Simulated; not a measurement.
# AlH5NP, SMILES N[PH][AlH2]: a rigid scan of one bond length

Run with an electronic-structure code, Python API.

Script `scan.py`:
```python
"""Potential curve of AlH5NP along one bond."""

import dft
import numpy as np

GEOMETRY = """
N    -1.23890    0.31480   -0.76590
P    -0.70550    0.37650    0.92170
Al    1.05810   -1.06240    0.50880
H    -2.03520    1.01330   -0.82200
H    -0.54390    0.78040   -1.39480
H     0.08980    1.60530    0.77120
H     2.60890   -0.49120    0.49800
H     0.85880   -2.59390    0.22720
"""


def main() -> None:
    alh5np = dft.Crystal.molecule()
    for line in GEOMETRY.strip().splitlines():
        symbol, *xyz = line.split()
        alh5np = alh5np.atom(symbol, [float(v) for v in xyz])

    symbols = [site.symbol for site in alh5np.cartesian_sites]
    start = np.array([site.position_ang for site in alh5np.cartesian_sites])
    axis = (start[0] - start[1]) / np.linalg.norm(start[0] - start[1])
    moving = [0, 3, 4]
    lengths, energies = [1.51, 1.63, 1.77, 1.95, 2.21, 2.66, 3.19, 3.9], []
    for length in lengths:
        xyz = start.copy()
        xyz[moving] += (length - np.linalg.norm(start[0] - start[1])) * axis
        point = dft.Crystal.molecule()
        for symbol, place in zip(symbols, xyz):
            point = point.atom(symbol, place.tolist())
        setup = point.calculation().basis(gaussian="cc-pVDZ").functional("pbe0").spin("collinear")
        r = setup.run(threads=1, backend="cpu").report
        energies.append(r["free_energy_ev"])
        print(f"r = {length:6.3f} A  E = {energies[-1]:.5f} eV  <S^2> = {abs(r['mean_field']['state']['spin_squared']):.3f}")

    print("energy above the lowest point (eV):", [round(e - min(energies), 3) for e in energies])


if __name__ == "__main__":
    main()
```

```console
$ python scan.py
r =  1.510 A  E = -17446.40783 eV  <S^2> = 0.000
r =  1.630 A  E = -17447.47426 eV  <S^2> = 0.000
r =  1.770 A  E = -17447.88333 eV  <S^2> = 0.000
r =  1.950 A  E = -17447.73308 eV  <S^2> = 0.000
r =  2.210 A  E = -17447.00010 eV  <S^2> = 0.000
r =  2.660 A  E = -17445.73395 eV  <S^2> = 0.477
r =  3.190 A  E = -17445.28591 eV  <S^2> = 0.899
r =  3.900 A  E = -17445.13009 eV  <S^2> = 0.993
energy above the lowest point (eV): [1.476, 0.409, 0.0, 0.15, 0.883, 2.149, 2.597, 2.753]
```

Reading the output:
- Total energies depend on the basis set; only differences at equal settings carry meaning.
- The rest of the molecule is held rigid at a force-field or estimated start geometry, and the basis set is modest; single-reference methods fail as a bond breaks.
- The expectation value of S² is noticeably off S(S+1) in at least one run, so that state is spin-contaminated.
- Hardware and time: 47 s on 1 thread of Arm Neoverse V1, with other jobs on the host, peak memory 0.26 GiB.
